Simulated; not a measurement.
One composition, many first guesses: AlH3, drawn as [AlH3]. Multiplicity 1 throughout.

Atoms are numbered as in this geometry, which each start damages in one way:

```xyz
4

Al    -0.0018     0.0002    -0.0002
H      0.6496    -0.4235     1.3439
H     -0.3467     1.4917    -0.2585
H     -0.3011    -1.0684    -1.0852
```
Charge 0, spin multiplicity 1.

Calculation: frozen-core CCSD(T)/def2-TZVP, restricted.

|  | start | first stationary point | final structure | point group | ΔE (kcal/mol) |
|---|---|---|---|---|---|
| A | every atom displaced at random, sigma 0.10 A | minimum | same bonds | D3h | 0.0 |
| B | every atom displaced at random, sigma 0.20 A | minimum | same bonds | D3h | 0.0 |
| C | bond Al1-H4 stretched by 0.9 A | minimum | same bonds | D3h | 0.0 |
| D | bond Al1-H2 stretched by 0.5 A | minimum | same bonds | D3h | 0.0 |
| E | every atom displaced at random, sigma 0.30 A | minimum | same bonds | D3h | 0.0 |
| F | every atom displaced at random, sigma 0.40 A | minimum | same bonds | D3h | 0.0 |
| G | all coordinates scaled by 0.88 | minimum | same bonds | D3h | 0.0 |
| H | all coordinates scaled by 1.25 | minimum | same bonds | D3h | 0.0 |

ΔE is the electronic energy of the final structure above the lowest one found. Bonds are judged by distance (1.2 times the sum of covalent radii, 1.32 for bridging hydrogen, 1.5 where pieces are held stiffly; atoms across a flat four-ring of two O, N, S or halogen bridges, and doubly bridged s-block atoms, are not joined). A few starts can't show that the lowest structure is among them.
